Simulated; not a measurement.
Results of revPBE (plane waves, PAW) for chalcopyrite AgGaS2.

Settings: plane-wave cutoff 520 eV, 8×8×8 k mesh, Fermi–Dirac smearing 0.01 eV, no spin polarisation, scalar-relativistic PAW data made under PBE.

On both sides of the equilibrium volume: at 22.361 Å³/atom the pressure is 1.14 GPa and the direct gap at Γ 1.010 eV; at 23.274 Å³/atom they are -1.01 GPa and 0.906 eV. The fitted bulk modulus is 53.6 GPa.

Problem. Work out the volume deformation potential of this gap and its pressure coefficient, in two ways.

Solution. a_V = dE_g/d ln V = (0.906 − 1.010)/ln(23.274/22.361) = -2.60 eV. Since dP = −B d ln V, dE_g/dP = −a_V/B = 49 meV/GPa. Straight from the pressures: (1.010 − 0.906)/(1.14 − (-1.01)) = 48 meV/GPa. At this level and over this range the gap at Γ widens under pressure.

Spin–orbit coupling is not included.

Note: the bulk modulus comes from volumes at which shape and atoms were relaxed.

The program is a code for electronic structure.
